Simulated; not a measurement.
**2H MoTe₂**

Computed with PBE0-D4 (plane waves, PAW).

Cell: relaxed at this level. An interatomic distance lies near a switch in the D4 dispersion term, which can move the relaxed cell.

```yaml
interlayer_binding_energy: 36.2 meV/Å²
layer_repeat_distance: 6.857 Å
gap_between_the_layers: 3.268 Å
```

Spin–orbit coupling is not included.

The computed numbers hold no vibrational or temperature effects.

Computing time: around 70 core-minutes (rough).
